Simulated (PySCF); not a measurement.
C2H, SMILES C#[C] (connectivity only; charge and spin as stated), charge +1, multiplicity 1. Atoms are numbered in the order given.

```xyz
3

C      0.0440    -0.7889     0.0000
C     -0.1025     0.5340     0.0000
H      0.3511     1.5292     0.0000
```
Charge +1, spin multiplicity 1.

Geometry optimised at B3LYP-D3(BJ)/def2-TZVPD. The multiplicity is an assumed one; other spin states were not compared. The isomer is the one that the SMILES or the coordinates give; other isomers of the formula were not compared.

Computed with PySCF with CAM-B3LYP/def2-TZVPD.

Mulliken values depend strongly on the basis, most of all with diffuse functions as here. ESP charges are fitted to the potential on shells at 1.4 to 2.0 van der Waals radii. Atomic charges (e):

```tsv
atom	meta-Löwdin	ESP fit	Mulliken	IAO
C1	0.41	0.22	0.32	(withheld)
C2	0.30	0.60	0.27	(withheld)
H3	0.29	0.18	0.41	(withheld)
```

Task: Complete the blanks. (The exact figures need the calculation; the answer reports its results.)

Result: 
- C1, IAO: 0.43
- C2, IAO: 0.25
- H3, IAO: 0.33
